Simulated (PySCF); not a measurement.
# CH3P (phosphethene) at QCISD(T)/STO-3G

What is the energy change on altering one bond length of CH3P (phosphethene) at QCISD(T)/STO-3G? 

Program for the calculation: PySCF 2.14.0.

7 further runs of the same task are left out: 7 set aside as unsound or not needed.

## (1) The system as given

CH3P has 5 atoms, charge 0, and is taken as a singlet. As SMILES, `C=P`. Geometry: relaxed at GFN2-xTB.

Bond lengths: C1–P2 1.663 Å, C1–H3 1.078 Å, C1–H4 1.077 Å, P2–H5 1.408 Å. Angles: C1–P2–H5 97.7°, P2–C1–H3 119.7°, P2–C1–H4 124.4°, H3–C1–H4 115.8°.

## (2) A single-point energy at QCISD(T)/STO-3G

Input file geometry.xyz:

```xyz
5

C     -0.215490    -0.492820     0.091040
P      0.745240     0.776720     0.571430
H     -0.319450    -1.355480     0.729180
H     -0.760850    -0.526780    -0.836820
H      0.550550     1.598360    -0.554830
```

Input file calc.py:

```python
from pyscf import gto, cc

mol = gto.Mole()
mol.atom = 'geometry.xyz'
mol.spin = 0
mol.max_memory = 1860
mol.basis = 'sto-3g'
mol.verbose = 3
mol.build()

calc0 = mol.RHF()
calc0.conv_tol = 1e-10
calc0.kernel()
if not calc0.converged:
    calc0 = calc0.newton().run(calc0.mo_coeff, calc0.mo_occ)

mycc = cc.QCISD(calc0, frozen=6)
mycc.kernel()
e_t = mycc.qcisd_t()
e_tot = mycc.e_tot + e_t
print(f'total energy: {e_tot:.8f} hartree')
```

Command:

```sh
$ OMP_NUM_THREADS=1 python calc.py
```

What it wrote:

```text
converged SCF energy = -375.985917589074
E(QCISD) = -376.1364803490061  E_corr = -0.1505627599321492
QCISD(T) correction = -0.000794155987837615
total energy: -376.13727450 hartree
```

Run time: 1 s. Hardware: 1 thread of Intel Xeon Platinum 8259CL at 2.50GHz (Skylake/Cascade Lake), shared host; peak memory 0.12 GiB.

## (3) The distorted shape at the same level

Input file input.py:

```python
from pyscf import gto, scf, cc

system = gto.Mole()
system.atom = '''
C       -0.407649      -0.746745      -0.005044
P        0.745240       0.776720       0.571430
H       -0.511609      -1.609405       0.633096
H       -0.953009      -0.780705      -0.932904
H        0.550550       1.598360      -0.554830
'''
system.basis = 'sto-3g'
system.max_memory = 1860
system.charge = 0
system.verbose = 4
system.build()

mf = scf.RHF(system)
mf.conv_tol = 1e-10
mf.kernel()
if not mf.converged:
    mf = mf.newton().run(mf.mo_coeff, mf.mo_occ)

mycc = cc.QCISD(mf, frozen=6)
mycc.kernel()
e_t = mycc.qcisd_t()
energy = mycc.e_tot + e_t
print(f'total energy: {energy:.8f} hartree')
```

Command:

```sh
$ OMP_NUM_THREADS=1 python input.py
```

What it wrote:

```text
PySCF version 2.14.0

[INPUT] num. atoms = 5
[INPUT] num. electrons = 24
[INPUT] charge = 0
[INPUT] spin (= nelec alpha-beta = 2S) = 0
[INPUT] symmetry False subgroup None
[INPUT] Mole.unit = angstrom
[INPUT] Symbol           X                Y                Z      unit          X                Y                Z       unit  Magmom
[INPUT]  1 C     -0.407649000000  -0.746745000000  -0.005044000000 AA   -0.770344964953  -1.411143534888  -0.009531778572 Bohr   0.0
[INPUT]  2 P      0.745240000000   0.776720000000   0.571430000000 AA    1.408299497071   1.467788075472   1.079846199360 Bohr   0.0
[INPUT]  3 H     -0.511609000000  -1.609405000000   0.633096000000 AA   -0.966800892863  -3.041334673506   1.196378050558 Bohr   0.0
[INPUT]  4 H     -0.953009000000  -0.780705000000  -0.932904000000 AA   -1.800926004246  -1.475318634079  -1.762933060511 Bohr   0.0
[INPUT]  5 H      0.550550000000   1.598360000000  -0.554830000000 AA    1.040388717879   3.020462648460  -1.048476745692 Bohr   0.0

nuclear repulsion = 43.0739224477495
number of shells = 11
number of NR pGTOs = 51
number of NR cGTOs = 17
basis = sto-3g
ecp = {}

******** <class 'pyscf.scf.hf.RHF'> ********
method = RHF
initial guess = minao
damping factor = 0
level_shift factor = 0
DIIS = <class 'pyscf.scf.diis.CDIIS'>
diis_start_cycle = 1
diis_space = 8
diis_damp = 0
SCF conv_tol = 1e-10
SCF conv_tol_grad = None
SCF max_cycles = 50
direct_scf = True
direct_scf_tol = 1e-13
Set gradient conv threshold to 1e-05
Initial guess from minao.
init E= -375.392755626135
  HOMO = -0.134070797877207  LUMO = 0.0344043320567889  gap/eV = 4.58444
cycle= 1 E= -375.865674106861  delta_E= -0.473  |g|= 0.252  |ddm|= 2.65
  HOMO = -0.181226662795744  LUMO = 0.174762713055389  gap/eV = 9.68696
cycle= 2 E= -375.869092275073  delta_E= -0.00342  |g|= 0.264  |ddm|= 0.721
  HOMO = -0.173922184484599  LUMO = 0.189047964767106  gap/eV = 9.87692
cycle= 3 E= -375.894387927056  delta_E= -0.0253  |g|= 0.0203  |ddm|= 0.386
  HOMO = -0.186787801529559  LUMO = 0.181380774748327  gap/eV = 10.01838
cycle= 4 E= -375.894620255322  delta_E= -0.000232  |g|= 0.00338  |ddm|= 0.0442
  HOMO = -0.18519313646739  LUMO = 0.182464316384641  gap/eV = 10.00447
cycle= 5 E= -375.894628200323  delta_E= -7.95e-06  |g|= 0.000742  |ddm|= 0.0102
  HOMO = -0.185147944886382  LUMO = 0.182493920232793  gap/eV = 10.00404
cycle= 6 E= -375.894628542469  delta_E= -3.42e-07  |g|= 0.000258  |ddm|= 0.00162
  HOMO = -0.185159426884216  LUMO = 0.182496102421562  gap/eV = 10.00442
cycle= 7 E= -375.89462862076  delta_E= -7.83e-08  |g|= 0.000143  |ddm|= 0.000909
  HOMO = -0.185139353281281  LUMO = 0.182506606851033  gap/eV = 10.00416
cycle= 8 E= -375.894628661033  delta_E= -4.03e-08  |g|= 2.69e-05  |ddm|= 0.00116
  HOMO = -0.185139649822158  LUMO = 0.182511070105684  gap/eV = 10.00429
cycle= 9 E= -375.894628661981  delta_E= -9.48e-10  |g|= 1.24e-06  |ddm|= 0.000187
  HOMO = -0.185138907880915  LUMO = 0.182510625327174  gap/eV = 10.00425
cycle= 10 E= -375.894628661982  delta_E= -1.59e-12  |g|= 1.97e-07  |ddm|= 7.97e-06
  HOMO = -0.185139018410729  LUMO = 0.182510646406085  gap/eV = 10.00426
Extra cycle  E= -375.894628661983  delta_E= -3.41e-13  |g|= 6.93e-08  |ddm|= 4.51e-07
converged SCF energy = -375.894628661983

******** <class 'pyscf.cc.qcisd.QCISD'> ********
QCISD nocc = 6, nmo = 11
frozen orbitals 6
max_cycle = 50
direct = 0
conv_tol = 1e-07
conv_tol_normt = 1e-05
diis_space = 6
diis_start_cycle = 0
diis_start_energy_diff = 1e+09
Init t2, MP2 energy = -376.054960583188  E_corr(MP2) -0.160331921205063
Init E_corr(QCISD) = -0.160331921205066
cycle = 1  E_corr(QCISD) = -0.170772337317526  dE = -0.0104404161  norm(t1,t2) = 0.0849233
cycle = 2  E_corr(QCISD) = -0.183269416040282  dE = -0.0124970787  norm(t1,t2) = 0.0543059
cycle = 3  E_corr(QCISD) = -0.193391621072839  dE = -0.010122205  norm(t1,t2) = 0.0314918
cycle = 4  E_corr(QCISD) = -0.196181341709285  dE = -0.00278972064  norm(t1,t2) = 0.0110698
cycle = 5  E_corr(QCISD) = -0.196310674300749  dE = -0.000129332591  norm(t1,t2) = 0.00354382
cycle = 6  E_corr(QCISD) = -0.19632733458977  dE = -1.6660289e-05  norm(t1,t2) = 0.000495188
cycle = 7  E_corr(QCISD) = -0.196341374499813  dE = -1.403991e-05  norm(t1,t2) = 0.000180719
cycle = 8  E_corr(QCISD) = -0.196333082647761  dE = 8.29185205e-06  norm(t1,t2) = 4.69803e-05
cycle = 9  E_corr(QCISD) = -0.196332743519483  dE = 3.39128278e-07  norm(t1,t2) = 1.0828e-05
cycle = 10  E_corr(QCISD) = -0.196333001943619  dE = -2.58424137e-07  norm(t1,t2) = 4.68367e-06
cycle = 11  E_corr(QCISD) = -0.19633298498791  dE = 1.69557094e-08  norm(t1,t2) = 1.22379e-06
QCISD converged
E(QCISD) = -376.0909616469707  E_corr = -0.19633298498791
QCISD(T) correction = -0.00121773651208519
total energy: -376.09217938 hartree
```

Run time: 0.89 s. Hardware: 1 thread of Intel Xeon Platinum 8259CL at 2.50GHz (Skylake/Cascade Lake), shared host; peak memory 0.1 GiB.

## (4) What came out

Level: QCISD(T)/STO-3G, 6 core orbitals frozen.

```
                                                         quantity          value
                                        first shape: total energy  -376.13727 Eh
                first shape: dipole moment (Hartree–Fock density)         0.36 D
                 first shape: HOMO energy (Hartree–Fock orbitals)       -7.04 eV
                 first shape: LUMO energy (Hartree–Fock orbitals)        6.50 eV
               first shape: HOMO–LUMO gap (Hartree–Fock orbitals)       13.54 eV
         first shape: correlation energy (6 core orbitals frozen)     -151.4 mEh
                                      first shape: (T) correction      -0.79 mEh
                                       first shape: T1 diagnostic          0.005
                                    distorted shape: total energy  -376.09218 Eh
            distorted shape: dipole moment (Hartree–Fock density)         0.62 D
             distorted shape: HOMO energy (Hartree–Fock orbitals)       -5.04 eV
             distorted shape: LUMO energy (Hartree–Fock orbitals)        4.97 eV
           distorted shape: HOMO–LUMO gap (Hartree–Fock orbitals)       10.00 eV
     distorted shape: correlation energy (6 core orbitals frozen)     -197.6 mEh
                                  distorted shape: (T) correction      -1.22 mEh
                                   distorted shape: T1 diagnostic          0.023
energy change with the C1–P2 bond stretched from 1.663 to 1.996 Å       1.227 eV
```

With the C1–P2 bond stretched from 1.663 to 1.996 Å the energy rises by 1.23 eV (118 kJ/mol). The first shape isn't relaxed at this level, so the change isn't measured from a minimum. The minimal basis adds a large error of its own. The triples (first shape) make up 0.5 % of the correlation energy. The T1 diagnostic (distorted shape) of 0.023 is above the customary mark for such species, so a single reference may not serve. The triples (distorted shape) make up 0.6 % of the correlation energy.
